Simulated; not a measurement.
CsCl-type TlBr, treated with r²SCAN (plane waves, PAW).

Numerical settings: plane-wave cutoff 600 eV, 6×6×6 k mesh, scalar-relativistic PAW data made under PBE.

Computed at the level's own relaxed cell.

Hill averages of the elastic tensor: K = 24.6 GPa, G = 10.2 GPa. Volume 31.928 Å³/atom, mean atomic mass 142.144 u.

**Question.** Work out the density, the sound velocities of a polycrystal and the elastic Debye temperature at this level.

**Answer.** ρ = 1.66054 × 142.144/31.928 = 7.393 g/cm³. v_l = √[(K + 4G/3)/ρ] = 2.273 km/s and v_t = √(G/ρ) = 1.175 km/s. The mean follows from 3/v_m³ = 1/v_l³ + 2/v_t³: v_m = 1.315 km/s. Θ_D = (ħ/k_B) v_m (6π²/V)^(1/3) = 76.38 K Å s/km × 1.315 × 1.2286 Å⁻¹ = 123 K, counting all atoms of the cell.
